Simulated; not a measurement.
in.yaml

```yaml
crystal:
  periodic: [false, false, false]
  atoms:
    - {symbol: Ta, position_ang: [0.013731, -0.000150, 0.191532]}
    - {symbol: O, position_ang: [-0.151143, 0.008224, -1.860580]}
    - {symbol: H, position_ang: [-0.074522, 0.764503, -2.434413]}
    - {symbol: H, position_ang: [0.008586, -0.868172, -2.416198]}
basis:
  gaussian: {orbitals: def2-SVP}
total_charge: 1
correlation: {method: fic_mrcisd_q, electrons: outside_noble_gas, active_space: {window: {electrons: 2, orbitals: 1}}}
```

```sh
$ dft run in.yaml --threads 1 --pin off --events-out ev --progress --plain --max-ram 2393MiB
```

Problem. How does this run end?

Solution. Converged. The settings were drawn as a stress test.
```
549 factors; integrals over basis functions are off by at most 1.3e-3 eV
mean field evaluation 1: about -3583.7059 eV, gradient 6.0e1 eV
mean field evaluation 2: about -3583.7083 eV, gradient 6.0e1 eV
mean field evaluation 4: about -3590.9350 eV, gradient 3.6e0 eV
mean field evaluation 8: about -3591.1932 eV, gradient 5.9e-1 eV
mean field evaluation 16: about -3591.2081 eV, gradient 3.0e-6 eV
mean field evaluation 32: about -3591.2077 eV, gradient 2.6e-1 eV
mean field evaluation 64: about -3588.0862 eV, gradient 1.1e1 eV
mean field evaluation 96: about -3591.1496 eV, gradient 5.5e-6 eV
mean field evaluation 128: about -3591.1448 eV, gradient 1.0e-1 eV
mean field evaluation 160: about -3590.8881 eV, gradient 2.7e0 eV
mean field evaluation 192: about -3591.2080 eV, gradient 1.2e-2 eV
mean field -3591.20808496 eV, -131.9744629139 hartree, gradient 3.0e-6 eV, S^2 0.000000; 13 other end points of the search recorded, 0 dependent functions left out; unrestricted orbitals would lower it
reference -3591.20808496 eV, -131.9744629139 hartree; 11, 11 occupied and 45, 45 virtual orbitals, 549 factors
state -3591.20808496 eV, -131.9744629139 hartree
contracted CI cycle   1: correlation 0.00000000 eV, 0.0000000000 hartree, residual 2.78e1 eV
contracted CI cycle   2: correlation -6.93716306 eV, -0.2549360403 hartree, residual 3.81e0 eV
contracted CI cycle   3: correlation -7.15531351 eV, -0.2629529214 hartree, residual 1.26e0 eV
contracted CI cycle   4: correlation -7.18755776 eV, -0.2641378759 hartree, residual 5.65e-1 eV
contracted CI cycle   5: correlation -7.19482580 eV, -0.2644049712 hartree, residual 2.71e-1 eV
contracted CI cycle   6: correlation -7.19630333 eV, -0.2644592694 hartree, residual 9.72e-2 eV
contracted CI cycle   7: correlation -7.19646122 eV, -0.2644650720 hartree, residual 3.21e-2 eV
contracted CI cycle   8: correlation -7.19648225 eV, -0.2644658446 hartree, residual 1.33e-2 eV
contracted CI cycle   9: correlation -7.19648599 eV, -0.2644659821 hartree, residual 5.15e-3 eV
contracted CI cycle  10: correlation -7.19648651 eV, -0.2644660012 hartree, residual 2.00e-3 eV
contracted CI cycle  11: correlation -7.19648659 eV, -0.2644660042 hartree, residual 8.01e-4 eV
state -3591.20808496 eV, -131.9744629139 hartree; corrected -3599.21499580 eV, -132.2687114600 hartree
WARN: 1 active orbitals are nearly empty or full. The corrections depend on them more than the energy does, and are more stable in an active space without them
Total energy: -3599.21499580 eV, -132.2687114600 hartree
```

Time and hardware: the run behind this (4 atoms in its input) took 3.1 s of wall time on one thread of Arm Neoverse V1. The host was shared, so the time is rough. The program was a development build.
